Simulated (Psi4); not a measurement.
**ACPF/6-31G(d,p) (Cartesian functions) run of CH3F (fluoromethane)**

What is the energy change on altering one bond length of CH3F (fluoromethane) at ACPF/6-31G** (Cartesian functions)? 

Program for the calculation: Psi4 1.11.

5 further runs of the same task are left out: 3 that didn't finish, 2 set aside as unsound or not needed.

## (1) The molecule

The species is CH3F (5 atoms), meant as a singlet with charge 0. As SMILES, `CF`. The shape is that of a PBE0-D4/def2-TZVP optimisation.

Bond lengths: C1–F2 1.376 Å, C1–H3 1.092 Å, C1–H4 1.092 Å, C1–H5 1.092 Å. Angles: F2–C1–H3 109.1°, F2–C1–H4 109.1°, F2–C1–H5 109.1°, H3–C1–H4 109.9°, H3–C1–H5 109.9°, H4–C1–H5 109.9°.

## (2) The energy at ACPF/6-31G(d,p) (Cartesian functions)

The input, ch3f.json:

```json
{
 "schema_name": "qcschema_input",
 "schema_version": 1,
 "molecule": {
  "schema_name": "qcschema_molecule",
  "schema_version": 2,
  "symbols": ["C", "F", "H", "H", "H"],
  "geometry": [-0.09580911, 0.06217199, 0.01473986, 2.06754935, -1.34265041, -0.31860782, -1.73609139, -1.18466931, -0.10960412, -0.1980433, 1.504222, -1.45886857, -0.03741658, 0.96092573, 1.87215167],
  "molecular_charge": 0,
  "molecular_multiplicity": 1
 },
 "driver": "energy",
 "model": {
  "method": "acpf",
  "basis": "6-31G**"
 },
 "keywords": {
  "reference": "rhf",
  "scf_type": "pk",
  "freeze_core": true
 }
}
```

The run is started by

```bash
$ psi4 --qcschema ch3f.json -n 1 --memory 1600MB
```

stdout:

```text
[...]
  Running in c1 symmetry.
[...]
  Nuclear repulsion =   37.451250130287569
[...]
  Multiplicity = 1
[...]
  Nalpha       = 9
  Nbeta        = 9
[...]
    Number of basis functions: 45
[...]
   @RHF iter   1:  -139.01278837654394   -5.84731e-01   5.19086e-03 ADIIS/DIIS
[...]
   @RHF iter  10:  -139.03942909632022   -7.38964e-13   2.82724e-09 DIIS
[...]
    Orbital Energies [Eh]
    ---------------------
    Doubly Occupied:
       1A    -26.270272     2A    -11.305970     3A     -1.576619
       4A     -0.949732     5A     -0.686791     6A     -0.686776
       7A     -0.665208     8A     -0.521473     9A     -0.521449
[...]
  @RHF Final Energy:  -139.03942909632022
   => Energetics <=
    Nuclear Repulsion Energy =             37.4512501302875691
    One-Electron Energy =                -266.6127773020249947
    Two-Electron Energy =                  90.1220980754171990
    Total Energy =                       -139.0394290963202195
[...]
 Multipole Moments:
 ------------------------------------------------------------------------------------
     Multipole            Electronic (a.u.)      Nuclear  (a.u.)        Total (a.u.)
 ------------------------------------------------------------------------------------
 L = 1.  Multiply by 2.5417464519 to convert [e a0] to [Debye]
 Dipole X            :          2.3975501           -3.0609235           -0.6633734
 Dipole Y            :         -1.5570903            1.9878344            0.4307441
 Dipole Z            :         -0.3694109            0.4716312            0.1022203
 Magnitude           :                                                    0.7975298
[...]
      * SCS-MP2 total energy:                 -139.357367150602
[...]
      * MP2 total energy:                     -139.359931383592
[...]
```

The result, in JSON:

```text
{
 "driver": "energy",
 "model": {
  "method": "acpf",
  "basis": "6-31G**"
 },
 "success": true,
 "return_result": -139.3807091596156,
 "properties": {
  "calcinfo_nbasis": 45,
  "calcinfo_nmo": 45,
  "calcinfo_nalpha": 9,
  "calcinfo_nbeta": 9,
  "calcinfo_natom": 5,
  "nuclear_repulsion_energy": 37.45125013028757,
  "return_energy": -139.3807091596156,
  "scf_one_electron_energy": -266.612777302025,
  "scf_two_electron_energy": 90.1220980754172,
  "scf_dipole_moment": [-0.6633733746297952, 0.430744138249469, 0.10222032970616318],
  "scf_total_energy": -139.03942909632022,
  "scf_iterations": 10,
  "mp2_same_spin_correlation_energy": -0.07692079666720045,
  "mp2_opposite_spin_correlation_energy": -0.24358149060496723,
  "mp2_singles_energy": 0.0,
  "mp2_doubles_energy": -0.3205022872721677,
  "mp2_correlation_energy": -0.3205022872721677,
  "mp2_total_energy": -139.3599313835924
 }
}
```

Wall time 1.9 s (1 thread of Intel Xeon 6975P-C (Granite Rapids), shared host); peak memory 0.21 GiB.

## (3) The distorted shape, same level

The input, job.in:

```
memory 1.6 GB

molecule {
  0 1
  C      0.296499     0.296819     0.034120
  F      1.441299    -0.446581    -0.142280
  H     -0.918700    -0.626900    -0.058000
  H      0.242399     1.059919    -0.745680
  H      0.327399     0.772419     1.017020
}

set {
  basis 6-31G**
  reference rhf
  scf_type pk
  freeze_core true
}

result, w = energy("acpf", return_wfn=True)
```

The run is started by

```bash
$ psi4 job.in job.out -n 1
```

job.out:

```text
[...]
  Running in c1 symmetry.
[...]
  Nuclear repulsion =   36.169093918509262
[...]
  Multiplicity = 1
[...]
  Nalpha       = 9
  Nbeta        = 9
[...]
    Number of basis functions: 45
[...]
   @RHF iter   1:  -138.94447614117371   -7.35840e-01   5.26418e-03 DIIS/ADIIS
[...]
   @RHF iter  10:  -138.97423882644154   -9.18021e-12   8.28045e-09 DIIS
[...]
    Orbital Energies [Eh]
    ---------------------
    Doubly Occupied:
       1A    -26.287042     2A    -11.353247     3A     -1.589809
       4A     -0.932273     5A     -0.699978     6A     -0.683638
       7A     -0.658343     8A     -0.534130     9A     -0.453181
[...]
  @RHF Final Energy:  -138.97423882644154
   => Energetics <=
    Nuclear Repulsion Energy =             36.1690939185092617
    One-Electron Energy =                -263.9033860082172964
    Two-Electron Energy =                  88.7600532632664994
    Total Energy =                       -138.9742388264415354
[...]
 Multipole Moments:
 ------------------------------------------------------------------------------------
     Multipole            Electronic (a.u.)      Nuclear  (a.u.)        Total (a.u.)
 ------------------------------------------------------------------------------------
 L = 1.  Multiply by 2.5417464519 to convert [e a0] to [Debye]
 Dipole X            :          2.8991459           -3.3671887           -0.4680428
 Dipole Y            :         -1.1972371            1.7550307            0.5577936
 Dipole Z            :         -0.3348897            0.4484143            0.1135246
 Magnitude           :                                                    0.7369434
[...]
      * SCS-MP2 total energy:                 -139.298083209611
[...]
      * MP2 total energy:                     -139.299962834446
[...]
```

Run time: 1.9 s. Hardware: 1 thread of Intel Xeon 6975P-C (Granite Rapids), shared host; peak memory 0.2 GiB.

## (4) Summary of results

Level: ACPF/6-31G** (Cartesian functions), 2 core orbitals frozen.

| quantity | value |
| --- | --- |
| first shape: total energy | -139.38071 Eh |
| first shape: HOMO energy (Hartree–Fock orbitals) | -14.19 eV |
| first shape: LUMO energy (Hartree–Fock orbitals) | 6.75 eV |
| first shape: HOMO–LUMO gap (Hartree–Fock orbitals) | 20.94 eV |
| first shape: correlation energy (2 core orbitals frozen) | -341.3 mEh |
| distorted shape: total energy | -139.32413 Eh |
| distorted shape: HOMO energy (Hartree–Fock orbitals) | -12.33 eV |
| distorted shape: LUMO energy (Hartree–Fock orbitals) | 4.70 eV |
| distorted shape: HOMO–LUMO gap (Hartree–Fock orbitals) | 17.03 eV |
| distorted shape: correlation energy (2 core orbitals frozen) | -349.9 mEh |
| energy change with the C1–H3 bond stretched from 1.092 to 1.529 Å | 1.540 eV |

In words: With the C1–H3 bond stretched from 1.092 to 1.529 Å the energy rises by 1.54 eV (36 kcal/mol). The first shape isn't relaxed at this level, so the change isn't measured from a minimum.
